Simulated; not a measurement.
# CHNaS: geometry optimisation

The runs use an electronic-structure code; RKS PBE0-D4/def2-TZVP.

## (1) Where the work starts

SMILES `[Na][CH]=S`, 4 atoms, charge 0, spin multiplicity 1.

Atoms are counted from 1 here; the program's logs count them from 0.

Bond lengths: Na1–C2 2.272 Å, Na1–S3 2.658 Å, C2–S3 1.686 Å, C2–H4 1.122 Å. Angles: C2–Na1–S3 39.0°, Na1–C2–S3 82.9°, Na1–C2–H4 166.3°, S3–C2–H4 110.8°, Na1–S3–C2 58.0°.

Geometry (Å):

```mol
CHNaS
  3D, bonds by distance, orders not assigned

  4  4  0  0  0  0  0  0  0  0999 V2000
    1.2350   -0.1442    1.5109 Na  0  0
   -0.1899   -0.3868   -0.2426 C   0  0
   -0.1935    1.2989   -0.2039 S   0  0
   -0.8516   -0.7679   -1.0644 H   0  0
  1  2  8  0
  1  3  8  0
  2  3  8  0
  2  4  8  0
M  END
```

## (2) Relaxation

input.yaml reads:

```yaml
crystal:
  periodic: [false, false, false]
  atoms:
    - { symbol: Na, position_ang: [1.234999, -0.144196, 1.510855] }
    - { symbol: C, position_ang: [-0.189887, -0.386783, -0.242572] }
    - { symbol: S, position_ang: [-0.193531, 1.298926, -0.203901] }
    - { symbol: H, position_ang: [-0.851571, -0.767936, -1.064383] }
basis:
  gaussian: { orbitals: def2-TZVP }
hamiltonian:
  xc: pbe0
  dispersion: d4
output:
  forces: true
relax:
  f_tol: 0.003
  max_steps: 120
```

Started as:

```console
$ dft run input.yaml --threads 1 --pin off --max-ram 2560MiB --backend cpu --events-out ev --progress --plain --runs-dir out
```

**Question.** How long does this run take on 1 thread of Arm Neoverse V1, shared host, and how much memory does it need?

About 21 s, with a peak of 0.17 GiB.
